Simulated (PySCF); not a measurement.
A PySCF script (with the pyscf-properties extension) for the NMR shieldings of SMILES CC(C)S, C3H8S, on a PBE0-D3(BJ)/def2-TZVP geometry:

```python
import basis_set_exchange as bse
import numpy as np
from pyscf import gto, dft
from pyscf.prop import nmr

atoms = """
C     1.314969   -0.005739   -0.199136
C    -0.010964   -0.160757    0.522758
C    -1.073795    0.779212   -0.015636
S    -0.578687   -1.891712    0.536250
H     1.674235    1.024889   -0.120664
H     1.202879   -0.239629   -1.261590
H     2.072330   -0.671857    0.214807
H     0.137743    0.041966    1.588692
H    -1.273020    0.569355   -1.070212
H    -2.010561    0.674509    0.532310
H    -0.738641    1.818215    0.060337
H    -0.714107   -2.014267   -0.795168
"""
names = dict.fromkeys(["C", "S", "H"], "pcSseg-2")
basis = {el: gto.basis.parse(bse.get_basis(n, elements=[el], fmt="nwchem")) for el, n in names.items()}
mol = gto.M(atom=atoms, basis=basis, charge=0, verbose=0)
mf = dft.RKS(mol, xc="PBE0")
mf.grids.level = 2
mf.grids.alignment = dft.numint.BLKSIZE   # the property module wants whole blocks of grid points
mf.conv_tol = 1e-9
mf.kernel()

calc = nmr.RKS(mf)   # GIAO
C = mf.mo_coeff
Co = C[:, mf.mo_occ > 0]
resp = mf.gen_response(singlet=True, hermi=2)
def vind(x):   # induced exchange potential for any number of trial vectors
    d = np.einsum("pi,xij,qj->xpq", C, 2 * x.reshape(-1, C.shape[1], Co.shape[1]), Co, optimize=True)
    return np.einsum("xpq,pi,qj->xij", resp(d - d.transpose(0, 2, 1)), C, Co, optimize=True).ravel()
mo1, _ = nmr.rhf.solve_mo1(calc, with_cphf=vind)
sigma = calc.kernel(mo1)
for i, s in enumerate(sigma):   # ppm
    w = np.linalg.eigvalsh((s + s.T) / 2)
    print("%2d %-2s iso %8.1f  s11 %8.1f  s22 %8.1f  s33 %8.1f" % (i, mol.atom_pure_symbol(i), w.mean(), *w))
```

Task: What are the results?

Result: 
```
 0 C  iso    153.5  s11    132.2  s22    144.2  s33    184.1
 1 C  iso    147.2  s11    132.3  s22    148.2  s33    161.0
 2 C  iso    153.6  s11    132.3  s22    144.2  s33    184.1
 3 S  iso    502.8  s11    334.7  s22    408.6  s33    765.1
 4 H  iso     30.1  s11     25.6  s22     27.4  s33     37.3
 5 H  iso     30.6  s11     27.7  s22     29.0  s33     35.0
 6 H  iso     29.8  s11     25.8  s22     28.0  s33     35.8
 7 H  iso     28.9  s11     25.6  s22     26.5  s33     34.7
 8 H  iso     30.6  s11     27.7  s22     29.1  s33     35.0
 9 H  iso     29.8  s11     25.8  s22     27.9  s33     35.8
10 H  iso     30.1  s11     25.6  s22     27.4  s33     37.3
11 H  iso     30.0  s11     24.5  s22     28.3  s33     37.3
```

These numbers come from an equivalent density-fitted implementation of the same equations, which agrees with the script to about 0.01 ppm for H and up to a few tenths of a ppm for heavy atoms, so last digits may differ.

Task: Turn these shieldings into chemical shifts. δ = σ(ref) − σ, references computed at the same level: TMS for 13C (186.03 ppm), 1H (31.52 ppm); CS2 for 33S (512.98 ppm).

Result: Averaging equivalent atoms: C 1: 38.9; C 0/2: 32.5; S 3: 10; H 7: 2.58; H 11: 1.48; H 4/5/6/8/9/10: 1.34 ppm. 

Size and cost of the density-fitted run: 263 basis functions, 52 s wall time on 1 thread of an Arm Neoverse N1, shared host; peak memory 0.9 GiB.
